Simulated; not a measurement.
Input file for the program: R-wB97X-V/def2-TZVPPD on C2H2 (SMILES C#C). Files ending in .json are basis or fitting sets from the Basis Set Exchange.

Input:
```yaml
crystal:
  periodic: [false, false, false]
  atoms:
    - {symbol: C, position_ang: [0.25606074, -0.65223593, 0.03552309]}
    - {symbol: C, position_ang: [-0.09763162, 0.42388681, 0.42229838]}
    - {symbol: H, position_ang: [0.56814363, -1.60838417, -0.30810510]}
    - {symbol: H, position_ang: [-0.41640434, 1.37658497, 0.76902826]}
basis:
  gaussian:
    orbitals: def2-TZVPPD.json
hamiltonian:
  xc: {name: wB97X-V}
scf: {lower_state_search: off}
```

The head of its log:

```
WARN dft: RAYON_NUM_THREADS=1 ignored (pool sized by the plan → 1); use --threads N
Functional definition: wB97X-V
these checks for a lower state are left out or cut short: stability, starts, cluster_reference, orbital_swaps, neighbouring_geometries, increment
integrals: 0.02 GiB planned
466 factors; their error is unknown
integrals: 0.06 GiB planned
146 factors; integrals over basis functions are off by at most 5.3e-5 eV
mean field: 0.31 GiB planned
mean field evaluation 1: about -2102.2680 eV, gradient 3.0e1 eV
mean field evaluation 2: about -2103.6813 eV, gradient 1.7e1 eV
```

Problem. Give the final energy of this run.

Solution. -77.3326 hartree.
